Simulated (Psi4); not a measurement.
# U-revPBE/aug-cc-pVTZ run of SiCl (SMILES [Si]Cl)

Aim: the energy change on altering one bond length of SiCl at U-revPBE/aug-cc-pVTZ, from 2 runs. 

Program for the calculation: Psi4 1.11.

4 further runs of the same task are left out: 2 that didn't finish, 2 set aside as unsound or not needed.

## (1) The molecule

The species is SiCl (2 atoms), meant as a doublet with charge 0. SMILES: `[Si]Cl`. The shape is that of a PBE0-D4/def2-TZVP optimisation.

Bond lengths: Si1–Cl2 2.067 Å.

## (2) Energy and gradient at U-revPBE/aug-cc-pVTZ

File clsi.dat:

```
memory 2200 mb

molecule {
  0 2
  Si     0.881810    -0.293660     0.452120
  Cl    -0.881810     0.293660    -0.452120
  symmetry c1
  no_reorient
  no_com
}

set globals {
  basis                aug-cc-pVTZ
  reference            uks
  puream               true
  e_convergence        1e-09
  d_convergence        1e-08
  scf_type             pk
  dft_radial_points    99
  dft_spherical_points 590
  maxiter              100
}

e_tot, wfn = gradient("revpbe", return_wfn=True)
oeprop(wfn, "DIPOLE", "LOWDIN_CHARGES", "MAYER_INDICES")
```

Command:

```
$ psi4 -i clsi.dat -o clsi.out -n 1
```

clsi.out:

```text
[...]
  Running in c1 symmetry.
[...]
  Nuclear repulsion =   60.927613994992669
[...]
  Multiplicity = 2
[...]
  Nalpha       = 16
  Nbeta        = 15
[...]
    Number of basis functions: 100
[...]
   @UKS iter   1:  -749.50036853948563   -2.04009e-01   3.57072e-03 DIIS/ADIIS
[...]
   @UKS iter  11:  -749.55336237400707   -6.70752e-12   5.45569e-09 DIIS
[...]
   @S^2 Observed:                7.561161699E-01
[...]
    Orbital Energies [Eh]
    ---------------------
    Alpha Occupied:
       1A   -100.730387     2A    -65.502145     3A     -9.202273
       4A     -7.017281     5A     -7.014787     6A     -7.012776
       7A     -5.112289     8A     -3.522802     9A     -3.516601
      10A     -3.516309    11A     -0.768500    12A     -0.449422
      13A     -0.321809    14A     -0.319296    15A     -0.298906
      16A     -0.152979
    Alpha Virtual:
      17A     -0.142482    18A     -0.038410    19A     -0.003944
      20A      0.016673    21A      0.020423    22A      0.033249
      23A      0.048893    24A      0.055127    25A      0.058069
[...]
  @UKS Final Energy:  -749.55336237400707
   => Energetics <=
    Nuclear Repulsion Energy =             60.9276139949926687
    One-Electron Energy =               -1157.4218779003754207
    Two-Electron Energy =                 395.8664899264216501
    DFT Exchange-Correlation Energy =     -48.9255883950459705
    Empirical Dispersion Energy =           0.0000000000000000
    VV10 Nonlocal Energy =                  0.0000000000000000
    Total Energy =                       -749.5533623740070652
[...]
  -Total Gradient:
     Atom            X                  Y                   Z
    ------   -----------------  -----------------  -----------------
       1       -0.009467498967     0.003152862575    -0.004854158643
       2        0.009465628995    -0.003152239837     0.004853199878
[...]
 Multipole Moments:
 ------------------------------------------------------------------------------------
     Multipole            Electronic (a.u.)      Nuclear  (a.u.)        Total (a.u.)
 ------------------------------------------------------------------------------------
 L = 1.  Multiply by 2.5417464519 to convert [e a0] to [Debye]
 Dipole X            :          5.2018979           -4.9991382            0.2027597
 Dipole Y            :         -1.7323339            1.6648109           -0.0675230
 Dipole Z            :          2.6671075           -2.5631489            0.1039586
 Magnitude           :                                                    0.2376515
[...]
```

It took 45 s on 1 thread of Intel Xeon at 2.70GHz, shared host; peak memory 0.91 GiB.

## (3) The distorted shape: a single-point energy at U-revPBE/aug-cc-pVTZ

File run.py:

```python
import psi4

psi4.set_memory('2200 MB')
psi4.set_num_threads(1)
psi4.core.set_output_file('psi4.out', False)

m = psi4.geometry("""
0 2
Si     4.33258453    -1.44283613     2.22139574
Cl    -1.66637939     0.55493697    -0.85438298
units bohr
symmetry c1
no_reorient
no_com
""")

options = {'basis': 'aug-cc-pVTZ', 'reference': 'uks', 'puream': True, 'e_convergence': 1e-09, 'd_convergence': 1e-08, 'scf_type': 'pk', 'dft_radial_points': 99, 'dft_spherical_points': 590, 'maxiter': 100}
psi4.set_options(options)

E, wfn = psi4.energy("revpbe", molecule=m, return_wfn=True)
psi4.oeprop(wfn, "DIPOLE", "MULLIKEN_CHARGES", "QUADRUPOLE")
print('E =', round(E, 9))
for k, v in sorted(psi4.core.scalar_variables().items()):
    print(f'{k:45s} {v:18.10f}')
```

Command:

```
$ python run.py
```

psi4.out:

```text
[...]
  Running in c1 symmetry.
[...]
  Nuclear repulsion =   33.848682243091595
[...]
  Multiplicity = 2
[...]
  Nalpha       = 16
  Nbeta        = 15
[...]
    Number of basis functions: 100
[...]
   @UKS iter   1:  -749.25755559502898   -3.04292e-01   4.86163e-03 DIIS/ADIIS
[...]
   @UKS iter  33:  -749.43829315683661   -1.03455e-11   5.95750e-09 DIIS
[...]
   @S^2 Observed:                1.012805885E+00
[...]
    Orbital Energies [Eh]
    ---------------------
    Alpha Occupied:
       1A   -100.662130     2A    -65.584194     3A     -9.131265
       4A     -6.946398     5A     -6.943420     6A     -6.941189
       7A     -5.189219     8A     -3.598983     9A     -3.597358
      10A     -3.592548    11A     -0.654044    12A     -0.473673
      13A     -0.239280    14A     -0.226895    15A     -0.224178
      16A     -0.219362
    Alpha Virtual:
      17A     -0.214573    18A     -0.198146    19A     -0.020810
      20A      0.008798    21A      0.009826    22A      0.012711
      23A      0.035419    24A      0.037748    25A      0.042509
[...]
  @UKS Final Energy:  -749.43829315683661
   => Energetics <=
    Nuclear Repulsion Energy =             33.8486822430915950
    One-Electron Energy =               -1103.6032876418253181
    Two-Electron Energy =                 369.1102717255251946
    DFT Exchange-Correlation Energy =     -48.7939594836280790
    Empirical Dispersion Energy =           0.0000000000000000
    VV10 Nonlocal Energy =                  0.0000000000000000
    Total Energy =                       -749.4382931568366075
[...]
 Multipole Moments:
 ------------------------------------------------------------------------------------
     Multipole            Electronic (a.u.)      Nuclear  (a.u.)        Total (a.u.)
 ------------------------------------------------------------------------------------
 L = 1.  Multiply by 2.5417464519 to convert [e a0] to [Debye]
 Dipole X            :        -30.0599577           32.3277338            2.2677761
 Dipole Y            :         10.0105632          -10.7657773           -0.7552141
 Dipole Z            :        -15.4122994           16.5750297            1.1627303
 Magnitude           :                                                    2.6580253
 L = 2.  Multiply by 1.3450342976 to convert [e a0^2] to [Debye ang]
 Quadrupole XX       :       -322.2365185          310.0039865          -12.2325319
 Quadrupole XY       :        100.0748348         -103.2374369           -3.1626022
[...]
  Mulliken Charges: (a.u.)
   Center  Symbol    Alpha    Beta     Spin     Total
       1    SI     7.52446  6.07264  1.45182  0.40290
       2    CL     8.47554  8.92736 -0.45182 -0.40290
   Total alpha = 16.00000, Total beta = 15.00000, Total charge =  0.00000
```

Standard output:

```text
E = -749.438293157
CURRENT ENERGY                                   -749.4382931568
CURRENT REFERENCE ENERGY                         -749.4382931568
DD SOLVATION ENERGY                                 0.0000000000
DFT FUNCTIONAL TOTAL ENERGY                      -749.4382931568
DFT TOTAL ENERGY                                 -749.4382931568
DFT VV10 ENERGY                                     0.0000000000
DFT XC ENERGY                                     -48.7939594836
GRID ELECTRONS ALPHA                               16.0000000114
GRID ELECTRONS BETA                                15.0000000206
GRID ELECTRONS TOTAL                               31.0000000320
NUCLEAR REPULSION ENERGY                           33.8486822431
ONE-ELECTRON ENERGY                             -1103.6032876418
PCM POLARIZATION ENERGY                             0.0000000000
PE ENERGY                                           0.0000000000
SCF ITERATION ENERGY                             -749.4382931568
SCF ITERATIONS                                     33.0000000000
SCF TOTAL ENERGY                                 -749.4382931568
TWO-ELECTRON ENERGY                               369.1102717255
XC GRID RADIAL POINTS                              99.0000000000
XC GRID SPHERICAL POINTS                          590.0000000000
XC GRID TOTAL POINTS                           114604.0000000000
```

Run time: 28 s. Hardware: 1 thread of Intel Xeon at 2.70GHz, shared host; peak memory 0.88 GiB.

## (4) Summary of results

Level: U-revPBE/aug-cc-pVTZ.

| quantity | value |
| --- | --- |
| first shape: total energy | -749.55336 Eh |
| first shape: dipole moment | 0.60 D |
| first shape: HOMO energy (highest over α and β) | -4.16 eV |
| first shape: LUMO energy (lowest over α and β) | -3.88 eV |
| first shape: ⟨S²⟩ | 0.756 |
| first shape: largest force on an atom | 0.571 eV/Å |
| distorted shape: total energy | -749.43829 Eh |
| distorted shape: dipole moment | 6.76 D |
| distorted shape: HOMO energy (highest over α and β) | -5.97 eV |
| distorted shape: LUMO energy (lowest over α and β) | -5.84 eV |
| distorted shape: ⟨S²⟩ | 1.013 |
| energy change with the Si1–Cl2 bond stretched from 2.067 to 3.721 Å | 3.131 eV |

With the Si1–Cl2 bond stretched from 2.067 to 3.721 Å the energy rises by 3.13 eV (302 kJ/mol). The first shape isn't relaxed at this level, so the change isn't measured from a minimum. The largest force (first shape) is 0.57 eV/Å: the shape isn't a stationary point for this species at this level. ⟨S²⟩ (distorted shape) is 1.01 where a pure doublet has 0.75: the reference is spin-contaminated.
